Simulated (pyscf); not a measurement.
This saddle point was located with ωB97X-D3(BJ)/def2-SVP in PySCF.

```
Zn
O 1 1.7848
H 2 0.9630 1 114.50
O 1 1.9339 2 148.54 3 177.74
H 4 0.9665 1 123.53 2 61.55
H 4 1.2997 5 120.63 1 -81.83
H 6 0.9998 4 148.41 5 127.46
```
Charge 0, spin multiplicity 1.

Surface: singlet, charge 0. Lowest wavenumbers (cm⁻¹): 1231i, 145, 165, 222, 386.

Problem. Name the species on either side of this saddle.

Solution. HO–Zn–OH + H₂ ⇌ H₂O + HO–ZnH, a four-centre exchange read from left to right: O–Zn, H–H broken and H–O, H–Zn formed. At ωB97M-D3(BJ)/def2-TZVP it lies +95.4 kJ/mol from the left side and +92.7 kJ/mol from the right (each side as separated species at their lowest minima found). On the product side the descent ends in an adduct with a O–Zn contact (not fully relaxed), 57.0 kJ/mol under the separated species and 143.7 kJ/mol under the saddle at ωB97X-D3(BJ)/def2-TZVP. What is counted as broken (O–Zn) persists as a longer contact in the product adduct; parting that adduct is a step of its own. At the saddle there is also a short H–Zn contact that neither side keeps. One saddle was located; it need not be the lowest between these sides. Elements up to Kr have no core potential and no relativistic terms here.
